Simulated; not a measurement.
A calculation on chalcopyrite CdSnP₂ returned lattice constant a 5.910 Å, lattice parameter c 11.554 Å, band gap 0.81 eV.

Task: Which level of theory produced these numbers?
(A) BLYP
(B) rVV10
(C) HSE06
(D) r²SCAN+rVV10

Result: D, r²SCAN+rVV10

The others give: rVV10 6.000 Å, 11.768 Å, 0.05 eV; HSE06 5.934 Å, 11.587 Å, 1.16 eV; BLYP 6.100 Å, 11.971 Å, 0.00 eV.

Unless a cell is named, each level is at its own relaxed cell (BLYP 27.84, HSE06 25.50, r²SCAN+rVV10 25.22, rVV10 26.48 Å³/atom).

Levels without +SOC have no spin–orbit coupling; where heavier elements are present it shifts gaps, mostly down, and can invert bands. A gap of zero means that the bands touch or overlap. Density-functional gaps are differences of (generalised) Kohn–Sham levels.

Caveats: the relaxation could not lower the start's symmetry, so the cell can be a saddle point above a distorted one (rVV10, HSE06, BLYP, r²SCAN+rVV10). The program's density-functional and Hartree–Fock values are scalar-relativistic unless marked +SOC, with PAW data made under PBE.
